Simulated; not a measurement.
Rock-salt CdO, treated with r²SCANh (PAW).

Numerical settings: plane-wave cutoff 600 eV, 8×8×8 k mesh, scalar-relativistic PAW data made under PBE.

Cell (relaxed at this level):

```
CELL_PARAMETERS angstrom
      0.00000     2.34600     2.34600
      2.34600     0.00000     2.34600
      2.34600     2.34600     0.00000
ATOMIC_POSITIONS crystal
  Cd 0.00000 0.00000 0.00000
  O  0.50000 0.50000 0.50000
```

### Question
Estimate the Voigt–Reuss–Hill bulk modulus, elastic constant C11, elastic constant C44, Young modulus, Voigt–Reuss–Hill shear modulus (Hill average) and elastic constant C12 that the calculation returns.

### Answer

- Voigt–Reuss–Hill bulk modulus = 154 GPa
- elastic constant C11 = 228 GPa
- elastic constant C44 = 55.7 GPa
- Young modulus = 149 GPa
- Voigt–Reuss–Hill shear modulus (Hill average) = 55.8 GPa
- elastic constant C12 = 116 GPa

Elastic constants are with the ions relaxed.

Computed values are for the static lattice.
